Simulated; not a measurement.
Interaction energy ladder

The pair of CH₄O (SMILES CO, atoms 1–6) and CO (SMILES [C-]#[O+], atoms 7–8), both closed shells, in one local arrangement (a lower one may exist), relaxed at PBE0-D4/def2-TZVP:

```
atom    x (Å)    y (Å)    z (Å)
  C1  -0.6949   0.0193  -1.1321
  O2   0.1552   0.9966  -0.5846
  H3  -1.1784   0.4605  -2.0047
  H4  -1.4809  -0.2933  -0.4322
  H5  -0.1492  -0.8741  -1.4629
  H6   0.5773   0.6257   0.1956
  C7   1.2406  -0.2850   2.2003
  O8   1.5303  -0.6497   3.2205
```

Basis: def2-TZVPPD, with def2-QZVPPD for the basis limit; cores frozen in the correlated methods. B3LYP uses VWN-RPA correlation. Extrapolation: Hartree–Fock as exp(−7.88 √X), correlation as X^−2.97. Interaction energies count from these two fragments, frozen as in the pair, with the counterpoise correction; negative means bound.

(1) What is the interaction energy by CCSD(T) at an estimated basis limit (MP2 extrapolated from triple and quadruple zeta, plus CCSD(T) − MP2 in triple zeta)? (An estimate is asked for; the value comes from the calculation.)

(2) Which atoms make the shortest contact between the fragments?

No T1 diagnostic of these runs exceeds 0.020.

Results:

(1) By the calculation: -8.1 kJ/mol. Hartree–Fock alone gives -0.6 kJ/mol at the basis limit. It counts from the two fragments frozen as in the pair.

The same quantity by other methods in triple zeta, and each one's difference from that estimate:
```json
{"method": "PBE-D4", "E_int (kJ/mol)": "-10.4", "difference": "-2.3"}
{"method": "revPBE-D4", "E_int (kJ/mol)": "-7.3", "difference": "0.7"}
{"method": "BLYP-D4", "E_int (kJ/mol)": "-7.9", "difference": "0.2"}
{"method": "r2SCAN-D4", "E_int (kJ/mol)": "-7.8", "difference": "0.3"}
{"method": "B97M-V", "E_int (kJ/mol)": "-8.4", "difference": "-0.4"}
{"method": "PBE0-D4", "E_int (kJ/mol)": "-9.1", "difference": "-1.0"}
{"method": "B3LYP-D4", "E_int (kJ/mol)": "-8.1", "difference": "0.0"}
{"method": "HSE06-D4", "E_int (kJ/mol)": "-9.1", "difference": "-1.1"}
{"method": "wB97X-V", "E_int (kJ/mol)": "-8.0", "difference": "0.1"}
{"method": "wB97M-V", "E_int (kJ/mol)": "-7.6", "difference": "0.4"}
{"method": "B2PLYP", "E_int (kJ/mol)": "-6.6", "difference": "1.4"}
{"method": "HF", "E_int (kJ/mol)": "-0.6", "difference": "7.5"}
{"method": "MP2", "E_int (kJ/mol)": "-8.1", "difference": "0.0"}
{"method": "CCSD", "E_int (kJ/mol)": "-6.2", "difference": "1.8"}
{"method": "CCSD(T)", "E_int (kJ/mol)": "-7.4", "difference": "0.6"}
```
Differences are method less estimate.

(2) H6 and C7, 2.30 Å apart.

Basis-set superposition shift (counterpoise-corrected less uncorrected): CCSD(T) 1.5; MP2 1.6; HF 0.1; PBE0-D4 0.2; wB97M-V 0.2 kJ/mol.

For scale, one of the runs: CCSD(T)/def2-TZVPPD, 222 basis functions, launched by `dft run in.yaml --threads 4 --pin off --events-out ev --progress --plain --max-ram 9574MiB`. Time: 65 s of wall clock on 4 CPU threads of an Arm Neoverse V1; the host was shared. Peak host memory: 3.7 GiB.
